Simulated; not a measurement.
We consider chalcopyrite AgGaS2, described by PBE-D3(BJ) (PAW).

Numerical settings: plane-wave cutoff 520 eV, 8×8×8 k mesh, Fermi–Dirac smearing 0.01 eV, no spin polarisation, scalar-relativistic PAW data made under PBE.

On both sides of the equilibrium volume: at 20.843 Å³/atom the pressure is 1.44 GPa and the direct gap at Γ 1.104 eV; at 21.693 Å³/atom they are -1.28 GPa and 0.979 eV. The fitted bulk modulus is 67.8 GPa.

Problem. Work out the volume deformation potential of this gap and its pressure coefficient, in two ways.

Solution. a_V = dE_g/d ln V = (0.979 − 1.104)/ln(21.693/20.843) = -3.13 eV. Since dP = −B d ln V, dE_g/dP = −a_V/B = 46 meV/GPa. Straight from the pressures: (1.104 − 0.979)/(1.44 − (-1.28)) = 46 meV/GPa. At this level and over this range the gap at Γ widens under pressure.

Spin–orbit coupling is not included.

Note: the bulk modulus comes from volumes at which shape and atoms were relaxed.
